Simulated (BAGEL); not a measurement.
# UHF/6-31G(d) (density fitting with qzvpp-jkfit, spherical functions) run of CH2FO (SMILES [O]CF)

What is the vertical electron affinity of CH2FO at UHF/6-31G* (density fitting with qzvpp-jkfit, spherical functions)? 

Program for the calculation: BAGEL 1.2.2.

## Step 1: The structure to begin with

CH2FO: 5 atoms, total charge 0, spin state doublet. As SMILES, `[O]CF`. The coordinates come from a PBE0-D4/def2-TZVP relaxation.

Bond lengths: O1–C2 1.303 Å, C2–F3 1.376 Å, C2–H4 1.109 Å, C2–H5 1.109 Å. Angles: O1–C2–F3 115.4°, O1–C2–H4 109.4°, O1–C2–H5 109.4°, F3–C2–H4 107.5°, F3–C2–H5 107.5°, H4–C2–H5 107.3°.

## Step 2: The energy at UHF/6-31G(d) (density fitting with qzvpp-jkfit, spherical functions)

The input, input.json:

```json
{ "bagel": [

{
  "title": "molecule",
  "basis": "6-31gs.json",
  "df_basis": "qzvpp-jkfit",
  "angstrom": "true",
  "geometry": [
    { "atom": "O", "xyz": [      -1.122700,       0.202700,       0.610000 ] },
    { "atom": "C", "xyz": [      -0.009600,      -0.012300,      -0.033000 ] },
    { "atom": "F", "xyz": [       1.105500,      -0.174700,       0.757200 ] },
    { "atom": "H", "xyz": [      -0.112900,      -0.924800,      -0.655200 ] },
    { "atom": "H", "xyz": [       0.189500,       0.835500,      -0.720300 ] }
  ]
},

{
  "title": "uhf",
  "nopen": 1
},

{
  "title": "print",
  "file": "orbitals.molden",
  "orbitals": "true"
}

]}
```

The basis set 6-31G* is read from a file made from the Basis Set Exchange's data (not shown).

The run is started by

```sh
$ BAGEL_NUM_THREADS=1 BAGEL input.json > input.out
```

The program printed:

```text
* using 1 threads per process

  ===============================================================
  ===============================================================

  *** Geometry ***

  { "atom" : "O", "xyz" : [     -2.121596,      0.383047,      1.152733 ] },
  { "atom" : "C", "xyz" : [     -0.018141,     -0.023244,     -0.062361 ] },
  { "atom" : "F", "xyz" : [      2.089092,     -0.330135,      1.430901 ] },
  { "atom" : "H", "xyz" : [     -0.213350,     -1.747619,     -1.238149 ] },
  { "atom" : "H", "xyz" : [      0.358103,      1.578866,     -1.361170 ] },

  Number of auxiliary basis functions:      265

  Since a DF basis is specified, we compute 2- and 3-index integrals:
    o Being stored without compression. Storage requirement is 0.004 GB

  Number of basis functions:       46
  Number of electrons      :       25

    * METHOD: MOLECULE                             0.15

  *** Open-shell HF ***

  === Nuclear Repulsion ===
    72.1247323169

      * DIIS with orbital gradients will be used.

  === UHF iteration (6-31gs.json) ===
      0       -212.97247812          0.07302529           0.04
      1       -213.12691406          0.05629086           0.04
      2       -213.21235779          0.03494269           0.04
      3       -213.26681133          0.00631956           0.03
      4       -213.27656439          0.00232768           0.03
      5       -213.27733248          0.00082629           0.03
      6       -213.27745766          0.00015422           0.04
      7       -213.27747500          0.00003484           0.04
      8       -213.27747962          0.00001588           0.04
      9       -213.27748144          0.00000712           0.04
     10       -213.27748191          0.00000400           0.04
     11       -213.27748204          0.00000202           0.04
     12       -213.27748206          0.00000055           0.04
     13       -213.27748206          0.00000020           0.04
     14       -213.27748206          0.00000008           0.04
     15       -213.27748206          0.00000004           0.04
     16       -213.27748207          0.00000002           0.04
     17       -213.27748207          0.00000002           0.03
     18       -213.27748207          0.00000002           0.03
     19       -213.27748207          0.00000002           0.03
     20       -213.27748207          0.00000001           0.04
     21       -213.27748207          0.00000001           0.03
    * SCF iteration converged.

    * S^2 (UHF) is 0.7595

    * Permanent dipole moment:
           (    0.095509,     0.013607,     0.811857) a.u.

    * METHOD: UHF                                  0.94

    * METHOD: PRINT                                0.00

  ===============================================================
```

It took 1.6 s on 1 thread of Intel Xeon at 2.50GHz (Skylake/Cascade Lake), shared host; peak memory 0.08 GiB.

## Step 3: The singlet anion

The input, input.json:

```json
{ "bagel" : [

{
  "title" : "molecule",
  "basis" : "6-31gs.json",
  "df_basis" : "qzvpp-jkfit",
  "angstrom" : true,
  "geometry" : [
    { "atom" : "O", "xyz" : [      -1.122700,       0.202700,       0.610000 ] },
    { "atom" : "C", "xyz" : [      -0.009600,      -0.012300,      -0.033000 ] },
    { "atom" : "F", "xyz" : [       1.105500,      -0.174700,       0.757200 ] },
    { "atom" : "H", "xyz" : [      -0.112900,      -0.924800,      -0.655200 ] },
    { "atom" : "H", "xyz" : [       0.189500,       0.835500,      -0.720300 ] }
  ]
},

{
  "title" : "hf",
  "charge" : -1
},

{
  "title" : "print",
  "file" : "orbitals.molden",
  "orbitals" : true
}

]}
```

The basis set 6-31G* is read from a file made from the Basis Set Exchange's data (not shown).

The run is started by

```sh
$ BAGEL_NUM_THREADS=1 BAGEL input.json > input.out
```

The program printed:

```text
* using 1 threads per process

  ===============================================================
  ===============================================================

  *** Geometry ***

  { "atom" : "O", "xyz" : [     -2.121596,      0.383047,      1.152733 ] },
  { "atom" : "C", "xyz" : [     -0.018141,     -0.023244,     -0.062361 ] },
  { "atom" : "F", "xyz" : [      2.089092,     -0.330135,      1.430901 ] },
  { "atom" : "H", "xyz" : [     -0.213350,     -1.747619,     -1.238149 ] },
  { "atom" : "H", "xyz" : [      0.358103,      1.578866,     -1.361170 ] },

  Number of auxiliary basis functions:      265

  Since a DF basis is specified, we compute 2- and 3-index integrals:
    o Being stored without compression. Storage requirement is 0.004 GB

  Number of basis functions:       46
  Number of electrons      :       25

    * METHOD: MOLECULE                             0.14

  *** RHF ***

  === Nuclear Repulsion ===
    72.1247323169

      * DIIS with orbital gradients will be used.

  === RHF iteration (6-31gs.json) ===
      0       -213.01948272          0.03674165           0.02
      1       -213.17693613          0.02395839           0.02
      2       -213.27100981          0.00236034           0.02
      3       -213.27199552          0.00090394           0.02
      4       -213.27216077          0.00020979           0.02
      5       -213.27217225          0.00008044           0.02
      6       -213.27217409          0.00003458           0.02
      7       -213.27217450          0.00000471           0.02
      8       -213.27217451          0.00000256           0.02
      9       -213.27217451          0.00000065           0.02
     10       -213.27217451          0.00000018           0.02
     11       -213.27217451          0.00000007           0.02
     12       -213.27217451          0.00000002           0.02
     13       -213.27217451          0.00000001           0.02
    * SCF iteration converged.

    * Permanent dipole moment:
           (   -1.142136,     0.214808,     0.498828) a.u.

    * METHOD: HF                                   0.45

    * METHOD: PRINT                                0.01

  ===============================================================
```

It took 1.1 s on 1 thread of Intel Xeon at 2.50GHz (Skylake/Cascade Lake), shared host; peak memory 0.08 GiB.

## Step 4: Results

Level: UHF/6-31G* (density fitting with qzvpp-jkfit, spherical functions).

| quantity | value |
| --- | --- |
| doublet CH2FO: total energy | -213.27748 Eh |
| doublet CH2FO: dipole moment | 2.08 D |
| doublet CH2FO: ⟨S²⟩ | 0.759 |
| singlet anion: total energy | -213.27217 Eh |
| singlet anion: HOMO energy | -2.36 eV |
| singlet anion: LUMO energy | 13.30 eV |
| singlet anion: HOMO–LUMO gap (to an unbound level, set by the basis) | 15.66 eV |
| vertical electron affinity (to the singlet anion) | -0.144 eV |

**Reading.** The anion lies 0.14 eV (13.9 kJ/mol) above the neutral: the electron isn't bound at this level, and such a value depends on the basis. Without diffuse functions anions come out too high. Hartree–Fock misses the correlation that binds many anions.
